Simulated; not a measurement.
# C4H6O: the cost of one run

Computed with an electronic-structure code through its Python package. Level of theory: CAM-B3LYP/6-31G.

### Step 1. Starting point

Bond lengths: C1–C2 1.506 Å, C2–O3 1.229 Å, C2–C4 1.491 Å, C4–C5 1.338 Å, C1–H6 1.093 Å, C1–H7 1.094 Å, C1–H8 1.093 Å, C4–H9 1.083 Å, C5–H10 1.087 Å, C5–H11 1.085 Å. Angles (14 of 15 angles, heavy atoms first): C1–C2–O3 121.4°, C1–C2–C4 117.0°, O3–C2–C4 121.6°, C2–C4–C5 120.8°, C2–C1–H6 109.3°, C2–C1–H7 109.1°, C2–C1–H8 111.3°, C2–C4–H9 117.9°, C5–C4–H9 121.3°, C4–C5–H10 121.5°, C4–C5–H11 121.0°, H6–C1–H7 110.0°, H6–C1–H8 109.2°, H7–C1–H8 107.9°.

Input file c4h6o.xyz:

```xyz
11

C     1.68690    0.26070    0.36810
C     0.29590    0.54160   -0.13500
O     0.00250    1.62590   -0.63340
C    -0.71380   -0.54420    0.02140
C    -1.97150   -0.37830   -0.40530
H     1.84250    0.78880    1.31220
H     2.41250    0.60210   -0.37550
H     1.84450   -0.80970    0.52510
H    -0.39680   -1.46720    0.49070
H    -2.29460    0.54680   -0.87630
H    -2.70800   -1.16640   -0.29200
```

### Step 2. The code

ip.py reads:

```python
# -*- coding: utf-8 -*-
'''Vertical ionisation energy of C4H6O.'''

import dft as az

BASIS_SET = '6-31G'
XC = 'cam_b3lyp'


def energy(molecule, charge=0, unpaired=0):
    calc = (
        molecule.calculation()
        .basis(gaussian=BASIS_SET)
        .functional(XC)
    )
    if charge:
        calc = calc.charge(charge)
    if unpaired:
        calc = calc.spin('collinear', total=unpaired)
    return calc.run(threads=1).report['free_energy_ev']


def main():
    geometry = az.Crystal.molecule_from_extxyz('c4h6o.xyz')

    # total-energy differences at one geometry
    parent = energy(geometry, 0, 0)
    cation = energy(geometry, 1, 1)
    print(f'E(N)   = {parent:.5f} eV')
    print(f'E(N-1) = {cation:.5f} eV  (1 unpaired)')
    print(f'vertical ionisation energy {cation - parent:.3f} eV')


if __name__ == '__main__':
    main()
```

### Step 3. The input behind the calls

The package turns the script's settings into the engine's input (first run):

```yaml
crystal:
  periodic: [false, false, false]
  atoms:
    - { symbol: C, position_ang: [1.6869, 0.2607, 0.3681] }
    - { symbol: C, position_ang: [0.2959, 0.5416, -0.135] }
    - { symbol: O, position_ang: [0.0025, 1.6259, -0.6334] }
    - { symbol: C, position_ang: [-0.7138, -0.5442, 0.0214] }
    - { symbol: C, position_ang: [-1.9715, -0.3783, -0.4053] }
    - { symbol: H, position_ang: [1.8425, 0.7888, 1.3122] }
    - { symbol: H, position_ang: [2.4125, 0.6021, -0.3755] }
    - { symbol: H, position_ang: [1.8445, -0.8097, 0.5251] }
    - { symbol: H, position_ang: [-0.3968, -1.4672, 0.4907] }
    - { symbol: H, position_ang: [-2.2946, 0.5468, -0.8763] }
    - { symbol: H, position_ang: [-2.708, -1.1664, -0.292] }
basis:
  gaussian:
    orbitals: "6-31G"
hamiltonian:
  xc: cam_b3lyp
```

### Step 4. Launch

Run with:

```sh
python ip.py
```

Q: Estimate wall time and peak memory on 1 thread of Intel Xeon 6975P-C (Granite Rapids), shared host.

About 5.3 s, with a peak of 0.24 GiB.
